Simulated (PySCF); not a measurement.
**Where the electron goes**

Nitroaniline, C₆H₆N₂O₂.
Z-matrix (Å and degrees, PBE0-D3(BJ)/def2-SVP geometry), rows numbered from 1:
```
N 
C   1  1.3611
C   2  1.4120  1  120.80
C   3  1.3832  2  120.78  1  -178.77
C   4  1.3941  3  119.57  2     0.00
N   5  1.4534  4  119.56  3  -179.92
O   6  1.2141  5  117.66  4  -179.65
O   6  1.2142  5  117.69  4     0.31
C   5  1.3943  4  120.87  3    -0.01
C   9  1.3832  5  119.58  4    -0.01
H   1  1.0088  2  119.91  3  -169.79
H   1  1.0087  2  119.80  3   -11.38
H   3  1.0928  2  119.44  1     1.10
H   4  1.0902  3  121.57  2  -179.95
H   9  1.0902  5  118.87  4  -179.92
H  10  1.0928  2  119.45  1    -1.17
```

Computed with TDDFT wB97X-D/def2-SVPD, vertical, gas phase, core orbitals frozen in the response in PySCF 2.14.0, density-fitted response routines.

Kohn–Sham orbitals with the atoms that hold most of them (Löwdin shares over 4%, at most four atoms; ? is withheld):

```json
{"orbital": "HOMO-3", "ε (eV)": "-10.81", "atoms": "O8 42%, O7 42%, N6 13%"}
{"orbital": "HOMO-2", "ε (eV)": "-10.34", "atoms": "O8 44%, O7 44%, N6 5%"}
{"orbital": "HOMO-1", "ε (eV)": "-9.79", "atoms": "?"}
{"orbital": "HOMO", "ε (eV)": "?", "atoms": "?"}
{"orbital": "LUMO", "ε (eV)": "-0.45", "atoms": "N6 25%, O7 19%, O8 19%, C2 8%"}
{"orbital": "LUMO+1", "ε (eV)": "0.93", "atoms": "C9 19%, C4 19%, C10 18%, C3 18%"}
{"orbital": "LUMO+2", "ε (eV)": "1.95", "atoms": "H11 17%, H12 17%, N1 16%, C2 10%"}
```

Q: Which atoms hold the HOMO, and with what shares?

A: N1 (bonded to C and 2 H) 26%; C5 (bonded to 2 C and N) 17%; C2 (bonded to 2 C and N) 12%; C3 (bonded to 2 C and H) 11%. By element: carbon 40% or more, nitrogen 26% or more.

Q: Give the leading atoms of the HOMO-1.

A: C10 (bonded to 2 C and H) 20%; C3 (bonded to 2 C and H) 20%; C9 (bonded to 2 C and H) 20%; C4 (bonded to 2 C and H) 20%.

Q: What is the HOMO energy, and the HOMO–LUMO gap?

A: ε(HOMO) = -8.43 eV; the gap is 7.97 eV (0.2931 hartree).

Q: How does S1 compare with the orbital gap of 7.97 eV?

A: S1 is at 4.12 eV (f = 0.0001), 3.85 eV below the gap, made of HOMO-2→LUMO (92%). Its leading pair isn't HOMO and LUMO; the energies of that pair differ by 9.89 eV. 

Q: Give energy, strength and leading configuration of S1 and S2, and follow the Löwdin shares of the leading atoms from the occupied to the empty orbital.

A: 
- S1 (4.12 eV, f 0.0001), HOMO-2→LUMO (92%): O8 44% → 19%, O7 44% → 19%, N6 5% → 25%
- S2 (4.43 eV, f 0.390), HOMO→LUMO (94%): N1 26% → at most 8%, C5 17% → at most 8%, N6 at most 11% → 25%, O7 at most 11% → 19%

Löwdin shares depend on the basis, the more so with diffuse functions.

Hardware: one thread, Arm Neoverse V1 (aarch64), shared host with 32 logical CPUs at a one-minute load of 17. Cost: 73 s, 1.2 GiB resident at most.
